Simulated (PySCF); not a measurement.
These compounds are isomers of formula C3H5FO2.

A. SMILES C[C@H](F)C(=O)O
B. `CC(=O)OCF`
C. SMILES COCC(=O)F

Spectrum 1. ¹H NMR (400 MHz, computed): δ 4.31 (d, J = 6.6 Hz, 2H), 3.71 (d, J = 1.6 Hz, 3H). ¹³C{¹H} NMR (computed): δ 169.5 (C, d, J = 433.1 Hz), 70.1 (CH2, d, J = 69.0 Hz), 59.9 (CH3).

Spectrum 2. ¹H NMR (400 MHz, computed): δ 6.47 (br s, 1H), 5.24 (dq, J = 55.6, 7.5 Hz, 1H), 1.65 (dd, J = 21.6, 7.5 Hz, 3H). ¹³C{¹H} NMR (computed): δ 177.6 (C, d, J = 20.8 Hz), 90.8 (CH, d, J = 248.3 Hz), 22.3 (CH3, d, J = 20.5 Hz).

Spectrum 3. ¹H NMR (400 MHz, computed): δ 6.14 (m, 2H), 2.15 (s, 3H). ¹³C{¹H} NMR (computed): δ 174.5 (C), 104.9 (CH2), 22.7 (CH3).

PySCF 2.14 calculation with B3LYP/pcJ-1 coupling constants (spin–dipole term left out of most H,H and C,H couplings), PBE0/pcSseg-1 with gauge-including orbitals and coordinates at the GFN2-xTB level; non-relativistic Hamiltonian, no solvent model, single conformer, fast rotation and ring inversion assumed for equivalent nuclei.

References, each an isolated molecule treated in the same way: ¹H (σ = 31.72 ppm), ¹³C (σ = 186.93 ppm) against TMS. Multiplet labels drop J under 1 Hz and among equivalent protons, and merge close values. Unscaled 3J(H,H) run several per cent high. Splittings of carbon signals by F and P are missing where no couplings were computed. Where no couplings were computed, multiplicities follow the n + 1 count of equivalent neighbours, and m marks all less simple cases (inequivalent or close neighbours, rings, F or P nearby). One-bond C–F couplings are unscaled and too large by tens of Hz. Acid and N–H amide carbonyl carbons lie up to 10 ppm further downfield in solution (hydrogen bonding). Shifts are as computed. Against solution values, carbons near 30 ppm lie about +3 ppm off and those near 130 ppm about +5 ppm. Of 1211 compounds with measured shifts, 218 miss one by over three times the rms of a fit or turn the order of signals round; such compounds aren't used in these exercises. OH and NH positions are gas-phase values without hydrogen bonding to other molecules.

Q: Which spectrum belongs to which compound?

A: 1–C, 2–A, 3–B.

- Spectrum 1 (C): 3 ¹³C signals; δC 70.1 is an sp3 CH2 bonded to O, α to a carbonyl; δC 59.9 is a methyl carbon bonded to O.
- Spectrum 2 (A): 3 ¹³C signals; δC 177.6 is a carboxylic acid carbon; δC 90.8 is an sp3 CH bonded to F, α to a carbonyl.
- Spectrum 3 (B): 3 ¹³C signals; δC 174.5 is an ester carbonyl carbon; δC 104.9 is an sp3 CH2 bonded to F and O.

Wall time of the runs with 11 atoms in the input: PBE0/pcSseg-1 NMR shielding (3 runs), 7.6 to 25 s each; B3LYP/pcJ-1 indirect spin-spin coupling (2 runs), 23 to 52 s each. They ran on one thread of Arm Neoverse V2 (where recorded). This isn't a like-for-like benchmark. Some hosts were shared, so the times are rough.
